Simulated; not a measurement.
The input, for the program:

```yaml
crystal:
  periodic: [false, false, false]
  atoms:
    - {symbol: B, position_ang: [-1.338111, 0.000000, 0.000000]}
    - {symbol: H, position_ang: [-1.934844, 1.033571, 0.000000]}
    - {symbol: H, position_ang: [-1.934844, -1.033571, 0.000000]}
    - {symbol: H, position_ang: [-0.056111, 0.000000, 0.000000]}
    - {symbol: C, position_ang: [1.253889, 0.000000, 0.000000]}
    - {symbol: H, position_ang: [1.668357, 0.000000, 0.996161]}
    - {symbol: H, position_ang: [1.668357, 0.000000, -0.996161]}
basis:
  gaussian: {orbitals: 6-31G}
magnetization: {spin_polarized: true, initial_magnetization: 2}
correlation: {method: ccsdt_q_b, electrons: outside_noble_gas}
```

```sh
$ dft run in.yaml --threads 1 --pin off --events-out ev --progress --plain --max-ram 2393MiB
```

Log:

```
649 factors; integrals over basis functions are off by at most 1.5e-7 eV
mean field evaluation 1: about -1773.8586 eV, gradient 1.1e1 eV
mean field evaluation 2: about -1773.8549 eV, gradient 1.1e1 eV
mean field evaluation 4: about -1775.1628 eV, gradient 1.9e0 eV
mean field evaluation 8: about -1775.2188 eV, gradient 8.2e-5 eV
mean field evaluation 16: about -1775.2230 eV, gradient 2.4e-1 eV
mean field evaluation 32: about -1773.9604 eV, gradient 2.3e-2 eV
mean field evaluation 64: about -1773.9600 eV, gradient 1.3e-1 eV
mean field evaluation 96: about -1769.1072 eV, gradient 4.1e0 eV
mean field -1775.21833117 eV, -65.2380703841 hartree, gradient 9.5e-6 eV, S^2 2.033644; 4 other end points of the search recorded, 0 dependent functions left out
determinant -1775.21833117 eV, -65.2380703841 hartree, with singles and doubles -1779.33437678 eV, -65.3893322703 hartree
determinant -1773.96045225 eV, -65.1918441866 hartree, with singles and doubles -1778.46874017 eV, -65.3575207119 hartree
2 core orbitals not correlated: weight in the atoms' cores, before any rotation towards them, 1.000 or more for the frozen orbitals, at most 0.000 for the correlated occupied ones
reference -1775.21833117 eV, -65.2380703841 hartree; 7, 5 occupied and 19, 21 virtual orbitals, 649 factors
second order -3.22550539 eV of doubles, -0.00000000 eV of singles
cycle   1  -3.82857862 eV  change   -6.0e-1 eV  update   5.9e-2
cycle   2  -4.15910993 eV  change   -3.3e-1 eV  update   2.6e-2
cycle   3  -4.18894701 eV  change   -3.0e-2 eV  update   9.1e-3
cycle   4  -4.19443146 eV  change   -5.5e-3 eV  update   4.1e-3
cycle   5  -4.19510266 eV  change   -6.7e-4 eV  update   1.6e-3
cycle   6  -4.19517050 eV  change   -6.8e-5 eV  update   6.5e-4
cycle   7  -4.19530745 eV  change   -1.4e-4 eV  update   2.6e-4
cycle   8  -4.19540415 eV  change   -9.7e-5 eV  update   1.0e-4
cycle   9  -4.19540066 eV  change    3.5e-6 eV  update   4.0e-5
cycle  10  -4.19538164 eV  change    1.9e-5 eV  update   1.8e-5
cycle  11  -4.19538090 eV  change    7.4e-7 eV  update   7.7e-6
cycle  12  -4.19538355 eV  change   -2.6e-6 eV  update   3.6e-6
cycle  13  -4.19538658 eV  change   -3.0e-6 eV  update   1.5e-6
cycle  14  -4.19538815 eV  change   -1.6e-6 eV  update   6.3e-7
cycle  15  -4.19538871 eV  change   -5.6e-7 eV  update   2.9e-7
perturbative correction -0.00335158 eV, -0.0001231684 hartree
Total energy: -1779.41707146 eV, -65.3923712438 hartree
```

Ran on 1 thread of Arm Neoverse V1, shared host: 9 s wall, 0.22 GiB peak host memory.
